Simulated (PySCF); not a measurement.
## XPS shifts beside NMR shieldings

Compound: 2-chlorothiophene, C₄H₃ClS.
SMILES with atom numbers: `[Cl:1][c:2]1[cH:3][cH:4][cH:5][s:6]1`

Binding energies: delta-SCF UKS SCAN, pcX-2 on the ionised atom, pcseg-1 elsewhere, spin-free X2C in PySCF. Shieldings: GIAO PBE0/pcSseg-1, non-relativistic, same geometry.

```json
{"atom": "C2", "isotropic shielding (ppm)": "39.4"}
{"atom": "C3", "isotropic shielding (ppm)": "55.6"}
{"atom": "C4", "isotropic shielding (ppm)": "56.5"}
{"atom": "C5", "isotropic shielding (ppm)": "54.5"}
```

Task: What are the C 1s binding energies of these atoms?

Result: 
```json
{"atom": "C3", "environment": "aromatic CH carbon", "C 1s (eV)": "290.54", "isotropic shielding (ppm)": "55.6"}
{"atom": "C4", "environment": "aromatic CH carbon", "C 1s (eV)": "290.60", "isotropic shielding (ppm)": "56.5"}
{"atom": "C5", "environment": "aromatic CH next to a ring sulfur", "C 1s (eV)": "290.80", "isotropic shielding (ppm)": "54.5"}
{"atom": "C2", "environment": "aromatic C–Cl carbon", "C 1s (eV)": "292.14", "isotropic shielding (ppm)": "39.4"}
```

Task: Among the listed atoms, is the one with the highest binding energy also the least shielded?

Result: Yes: C2 has both (292.14 eV, 39.4 ppm).

By binding energy: C3 < C4 < C5 < C2. By shielding: C2 < C5 < C3 < C4.

Geometry: GFN2-xTB; no solvent, vibrations or thermal averaging.

Run times: of two timed runs behind this (inputs of 9 atoms), the shorter took 11 s of wall time and the longer 37 s, on one thread (processor not recorded). Of these: PBE0/pcSseg-1 NMR shielding, 11 s.
